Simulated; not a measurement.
Molecule: BF, charge 0, multiplicity 1. SMILES: [B]F
Geometry: optimised at B3LYP-D3(BJ)/def2-TZVP.

Wanted: vertical ionisation energy (to the doublet state of charge +1; each state is the SCF solution reached for its spin), in eV. Correlated levels leave the core frozen unless marked. Open shells are spin-unrestricted. Spin-orbit coupling is left out. Non-relativistic. Basis-set limits of correlation are two-point, X^-3; Hartree-Fock from the larger set.

```json
[
 {"level": "PBE/def2-TZVPD", "program": "unnamed code", "vertical ionisation energy (eV)": "10.88"},
 {"level": "r2SCAN/def2-TZVPD", "program": "unnamed code", "vertical ionisation energy (eV)": "10.74"},
 {"level": "PBE0/def2-TZVPD", "program": "unnamed code", "vertical ionisation energy (eV)": "10.92"},
 {"level": "wB97M-V/def2-TZVPD", "program": "unnamed code", "vertical ionisation energy (eV)": "11.15"},
 {"level": "wB97X-V/def2-TZVPD", "program": "unnamed code", "vertical ionisation energy (eV)": "11.08"}
]
```

Estimate the value at CCSD(T)/CBS(aug-cc-pVTZ,aug-cc-pVQZ) as computed with an electronic-structure code.

11.18 eV, so wB97X-V/def2-TZVPD differs from it by -0.10 eV.
